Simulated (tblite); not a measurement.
Record of a relaxation.

Species: nitrosyl chloride, ClNO.
Bonds: O1–N2 (double), N2–Cl3.

Computed with GFN2-xTB (tblite), gas phase: L-BFGS steps from a force-field or distance-geometry start until the largest atomic force falls under 0.01 eV/Å.

Step 0: E = -310.7695 eV, largest atomic force 1.161 eV/Å
```
atom  x, y, z in Å  |  force x, y, z in eV/Å
O1     -1.153   -0.286   -0.003    0.890  -0.087   0.003
N2     -0.235    0.450   -0.011   -1.006   0.580  -0.011
Cl3     1.399   -0.166    0.002    0.116  -0.493   0.008
```

Step 1: E = -310.7933 eV, largest atomic force 0.947 eV/Å
```
atom  x, y, z in Å  |  force x, y, z in eV/Å
O1     -1.141   -0.287   -0.003    0.016  -0.577   0.009
N2     -0.249    0.458   -0.012   -0.127   0.938  -0.014
Cl3     1.401   -0.173    0.002    0.111  -0.361   0.006
```

Step 2: E = -310.8105 eV, largest atomic force 0.446 eV/Å
```
atom  x, y, z in Å  |  force x, y, z in eV/Å
O1     -1.126   -0.302   -0.002    0.311   0.319  -0.004
N2     -0.268    0.489   -0.012   -0.128  -0.409   0.006
Cl3     1.406   -0.190    0.002   -0.183   0.090  -0.002
```

Step 3: E = -310.8125 eV, largest atomic force 0.082 eV/Å
```
atom  x, y, z in Å  |  force x, y, z in eV/Å
O1     -1.126   -0.298   -0.002    0.036  -0.025   0.000
N2     -0.266    0.483   -0.012    0.046   0.022   0.000
Cl3     1.403   -0.187    0.002   -0.082   0.003   0.000
```

Step 4: E = -310.8126 eV, largest atomic force 0.059 eV/Å
```
atom  x, y, z in Å  |  force x, y, z in eV/Å
O1     -1.125   -0.299   -0.002    0.021  -0.026   0.000
N2     -0.265    0.483   -0.012    0.038   0.026   0.000
Cl3     1.402   -0.187    0.002   -0.059   0.000   0.000
```

Step 5: E = -310.8128 eV, largest atomic force 0.002 eV/Å
```
atom  x, y, z in Å  |  force x, y, z in eV/Å
O1     -1.123   -0.300   -0.002   -0.001  -0.001   0.000
N2     -0.264    0.484   -0.012    0.000   0.002   0.000
Cl3     1.398   -0.187    0.002    0.001   0.000   0.000
```

**Question.** Summarise the path.

**Answer.** The energy falls by 4.18 kJ/mol from step 0 to step 5; nine tenths of that is first reached at step 2. It falls at every step. The largest force goes from 1.161 to 0.002 eV/Å. Among the bonds N2–Cl3 changes most, from 1.747 to 1.793 Å; the atoms move by 0.034 Å rms after alignment.
